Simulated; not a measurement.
System: NH (charge 0, singlet). 
Geometry from a B3LYP-D3(BJ)/def2-TZVP optimisation:
SMILES: [NH]
```xyz
2

N      0.0000     0.0000    -0.1300
H      0.0000     0.0000     0.9099
```

Quantity: vertical triplet-singlet gap (E(triplet) - E(singlet); each state is the SCF solution reached for its spin; for the singlet the restricted Hartree-Fock reference is unstable towards an unrestricted solution and T1 is 0.008), in kJ/mol. At every level the singlet starts from one restricted closed-shell determinant with a single π orbital doubly occupied. The true lowest singlet, a¹Δ, needs two determinants, so these gaps are larger in magnitude than the true one, despite the small T1. Frozen core in correlated methods unless marked; unrestricted references for open shells; no spin-orbit coupling. No relativistic terms. CBS(X,Y): correlation extrapolated as X^-3; Hartree-Fock from the larger set.

| level | program | vertical triplet-singlet gap (kJ/mol) |
|---|---|---|
| B3LYP/def2-TZVPD | unnamed code | -211.1 |
| CAM-B3LYP/def2-TZVPD | unnamed code | -213.5 |
| B2PLYP/def2-TZVPD | unnamed code | -213.7 |
| RI-MP2/aug-cc-pVTZ | unnamed code | -220.9 |
| RI-MP2/CBS(aug-cc-pVTZ,aug-cc-pVQZ) | unnamed code | -213.7 |
| CCSD/aug-cc-pVQZ | unnamed code | (withheld) |
| CCSD(T)/CBS(aug-cc-pVTZ,aug-cc-pVQZ) | unnamed code | (withheld) |

### Question
What belongs in the gaps?

### Answer

- CCSD/aug-cc-pVQZ, vertical triplet-singlet gap (kJ/mol): -193.5
- CCSD(T)/CBS(aug-cc-pVTZ,aug-cc-pVQZ), vertical triplet-singlet gap (kJ/mol): -178.9
